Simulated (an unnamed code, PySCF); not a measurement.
**What different calculations give for C3H9N (SMILES CN(C)C)**

```json
[
 {"quantity": "dipole moment", "value": "0.31 D", "level": "PBE/def2-TZVP, PySCF", "conditions": "[1]"},
 {"quantity": "highest occupied level", "value": "-4.74 eV", "level": "PBE/def2-TZVP, PySCF", "conditions": "[1]"},
 {"quantity": "mean static polarisability", "value": "50.7 bohr³", "level": "PBE/def2-TZVP, PySCF", "conditions": "[1]"},
 {"quantity": "orbital gap", "value": "5.09 eV", "level": "PBE/def2-TZVP, PySCF", "conditions": "[1]"},
 {"quantity": "atomisation energy De", "value": "1160.7 kcal/mol", "level": "RI-MP2/CBS(cc-pVTZ,cc-pVQZ)+[CCSD(T)-MP2]/cc-pVTZ, the unnamed code", "conditions": "[2]"},
 {"quantity": "dipole moment", "value": "0.61 D", "level": "measured (NIST CCCBDB, as tabulated in the package chemicals)", "conditions": "[3]"}
]
```

[1] gas phase, geometry PBE0-D3(BJ)/def2-SVP. [2] geometry B3LYP-D3(BJ)/def2-TZVP (unnamed code). Frozen core, no spin-orbit coupling. [3] gas phase.

Each value carries the errors of the level beside it; levels differ from row to row.
